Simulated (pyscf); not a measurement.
Thermochemistry of product channels of HO–Si(OH)(OH)–OH (SMILES O[Si](O)(O)O) + F–CH•–F (SMILES F[CH]F) on the doublet surface, in kcal/mol, from ωB97M-D3(BJ)/def2-TZVP energies (ideal gas, 1 atm, RRHO with modes under 100 cm⁻¹ raised to 100, one conformer, R ln 2 for chiral ones without a mode under 150 cm⁻¹). PySCF, gas phase, ωB97X-D3(BJ)/def2-SVP geometries.

```tsv
products	ΔE	ΔH(298 K)	ΔG(298 K)	ΔG(600 K)
HO–Si(OH)(OH)–CH(F)–F (SMILES O[Si](O)(O)C(F)F) + OH• (SMILES [OH])	…	+48.9	+50.8	+52.4
HO–Si(OH)(OH)–O–CH(F)–F (SMILES O[Si](O)(O)OC(F)F) + H• (SMILES [H])	…	+7.3	+12.4	+17.2
•O–Si(OH)(OH)–OH (SMILES [O][Si](O)(O)O) + F–CH₂–F (SMILES FCF)	+18.5	+19.4	+19.4	…
```

Fill in the missing entries.


- HO–Si(OH)(OH)–CH(F)–F (SMILES O[Si](O)(O)C(F)F) + OH• (SMILES [OH]), ΔE: +49.7
- HO–Si(OH)(OH)–O–CH(F)–F (SMILES O[Si](O)(O)OC(F)F) + H• (SMILES [H]), ΔE: +10.0
- •O–Si(OH)(OH)–OH (SMILES [O][Si](O)(O)O) + F–CH₂–F (SMILES FCF), ΔG(600 K): +19.6

These are energies of the channels, which say nothing of barriers. Left out: orbital degeneracy and the spin-orbit lowering of OH.
